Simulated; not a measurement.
`CC(N)(F)F`, relaxed with RKS PBE-D4/def2-SVP from a rough embedded geometry. The force threshold is 0.03 eV/Å; the program also tests the step.

Total charge 0; spin multiplicity 1.

Start:

```xyz
10

C     1.062    0.439   -0.076
C    -0.177   -0.325   -0.280
N    -1.048   -0.219    0.824
F    -0.896    0.129   -1.343
F     0.044   -1.640   -0.526
H     1.681   -0.003    0.787
H     0.931    1.474    0.081
H     1.725    0.266   -0.952
H    -1.845   -0.845    0.665
H    -1.477    0.724    0.819
```

```csv
step,energy (eV),largest force (eV/Å),largest move (Å)
1,-9062.9595,2.864,0.000
2,-9063.2490,0.918,0.098
3,-9063.2844,0.237,0.061
4 (rejected),-9063.2569,0.880,0.176
5,-9063.2931,0.098,0.086
6,-9063.2943,0.075,0.070
7,-9063.2945,0.065,0.014
8,-9063.2950,0.013,0.012
```

End:

```xyz
10

C     1.083    0.425   -0.085
C    -0.204   -0.352   -0.281
N    -1.087   -0.272    0.822
F    -0.800    0.088   -1.473
F     0.073   -1.679   -0.507
H     1.617    0.052    0.808
H     0.869    1.503    0.041
H     1.722    0.295   -0.978
H    -1.963   -0.765    0.607
H    -1.308    0.704    1.045
```

It took 3.7 s on 4 threads of an Intel Xeon 6975P-C on a shared host, with 0.16 GiB of host memory at the peak.
